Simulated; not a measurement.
Eight cases of atomisation energy with Al to Br (electronic energies, kJ/mol), geometries: B3LYP-D3(BJ)/def2-TZVP. Functionals by the program in def2-TZVPD; columns hold the difference against the high level (AFQMC by cisd_afqmc): A = CCSD(T)/CBS(cc-pV(Q+d)Z,cc-pV(5+d)Z) + [CCSDT(Q) - CCSD(T)]/cc-pV(5+d)Z + [FCI - CCSDT(Q)]/cc-pV(D+d)Z + core + X2C; B = CCSD(T)/CBS(cc-pV(Q+d)Z,cc-pV(5+d)Z) + [CCSDT(Q) - CCSD(T)]/cc-pV(D+d)Z + core + X2C; C = CCSD(T)/CBS(cc-pV(Q+d)Z,cc-pV(5+d)Z) + [CCSDT(Q) - CCSD(T)]/cc-pV(Q+d)Z + [CCSDTQ - CCSDT(Q)]/cc-pV(D+d)Z + core + X2C; D = CCSD(T)/CBS(cc-pV(Q+d)Z,cc-pV(5+d)Z) + [CCSDT(Q) - CCSD(T)]/cc-pV(T+d)Z + [CCSDTQ - CCSDT(Q)]/cc-pV(D+d)Z + core + X2C; E = CCSD(T)/CBS(cc-pV(Q+d)Z,cc-pV(5+d)Z) + [CCSDT(Q) - CCSD(T)]/cc-pV(T+d)Z + core + X2C; F = CCSD(T)/CBS(cc-pV(T+d)Z,cc-pV(Q+d)Z) + [CCSDT(Q) - CCSD(T)]/cc-pV(D+d)Z + core + X2C. The cases were drawn at random from those of this class that have a high level and all functionals, leaving out states under which another spin lies or may lie. Left out are anions, K, Ca, elements past Kr, ionisation of Li, Na and Mg, pi-pi* triplets of linear molecules and other triplets made from a closed-shell parent. Runs that doubt their state, and full CI more than 15 mEh from coupled cluster, are set aside; a case stays where another high level and all functionals remain. AFQMC serves as high level only in triple zeta or larger, with a steady walk, a bar under 0.8 kcal/mol and agreement with other high levels or trials where they ran; where none ran, an unstable determinant or (outside 3d species) a high T1 diagnostic also bars it, so strongly correlated cases are thinned. No case was kept or dropped by the size of a functional's miss. Each difference is the functional minus the high level; affinities count positive where energy is released, gaps as the second state minus the first. Open shells are spin-unrestricted; no spin-orbit coupling. CBS(X,Y): correlation extrapolated as X^-3, Hartree-Fock from the larger set (Q,5: extrapolated as (X+1)exp(-9√X)). A bracket is a step between two methods taken in the basis named. The functionals are non-relativistic, so their misses hold any scalar relativity. '+ core + X2C': CCSD(T) terms for core correlation (cc-pwCVTZ, 1s frozen past Ne) and scalar relativity (cc-pVTZ-DK). Full CI freezes restricted core orbitals, also for open shells; the composite that ends in it estimates full CI at the basis-set limit. Where a partner has so few electrons that a lower coupled-cluster level is exact, that level stands in. The restricted determinant of C3H2ClF (C=C=C(F)Cl, singlet) is unstable towards broken spin symmetry in at least one set run. The UHF reference of Al2 ([Al][Al], triplet) is spin-contaminated (<S^2> up to 0.04 over the pure value in the sets run). The UHF reference of CHS ([CH]=S, doublet) is spin-contaminated (<S^2> up to 0.26 over the pure value in the sets run).

```json
[
 {"case": "H2S2 (SMILES SS)", "level": "D", "value": "1016.5"},
 {"case": "Al2 (SMILES [Al][Al], triplet)", "level": "A", "value": "141.2"},
 {"case": "CHS (SMILES [CH]=S, doublet)", "level": "C", "value": "951.8"},
 {"case": "SF4 (SMILES FS(F)(F)F)", "level": "B", "value": "1397.4"},
 {"case": "BHCl2 (SMILES ClBCl)", "level": "E", "value": "1315.5"},
 {"case": "C3H2ClF (SMILES C=C=C(F)Cl)", "level": "F", "value": "2864.7"},
 {"case": "C2H8Si (dimethylsilane, SMILES C[SiH2]C)", "level": "B", "value": "3906.0"},
 {"case": "C2H3S (SMILES C1[CH]S1, doublet)", "level": "B", "value": "2168.6"}
]
```

Problem. Predict the difference of PBE, CAM-B3LYP, PBE0 for each case and sum up.

Solution. 
```json
[
 {"case": "H2S2 (SMILES SS)", "PBE": "13.6", "CAM-B3LYP": "-23.5", "PBE0": "-11.9"},
 {"case": "Al2 (SMILES [Al][Al], triplet)", "PBE": "17.4", "CAM-B3LYP": "-19.9", "PBE0": "8.1"},
 {"case": "CHS (SMILES [CH]=S, doublet)", "PBE": "46.5", "CAM-B3LYP": "-13.1", "PBE0": "4.3"},
 {"case": "SF4 (SMILES FS(F)(F)F)", "PBE": "111.0", "CAM-B3LYP": "-18.0", "PBE0": "-31.9"},
 {"case": "BHCl2 (SMILES ClBCl)", "PBE": "27.5", "CAM-B3LYP": "-16.3", "PBE0": "9.4"},
 {"case": "C3H2ClF (SMILES C=C=C(F)Cl)", "PBE": "139.9", "CAM-B3LYP": "-9.2", "PBE0": "34.9"},
 {"case": "C2H8Si (dimethylsilane, SMILES C[SiH2]C)", "PBE": "-16.5", "CAM-B3LYP": "-4.6", "PBE0": "-31.0"},
 {"case": "C2H3S (SMILES C1[CH]S1, doublet)", "PBE": "78.0", "CAM-B3LYP": "-14.7", "PBE0": "28.2"}
]
```
PBE: mean +52.2, mean absolute 56.3, median absolute 37.0, largest +139.9; CAM-B3LYP: mean -14.9, mean absolute 14.9, median absolute 15.5, largest -23.5; PBE0: mean +1.3, mean absolute 20.0, median absolute 20.1, largest +34.9 kJ/mol. PBE lies above in 7 and below in 1 of the eight.
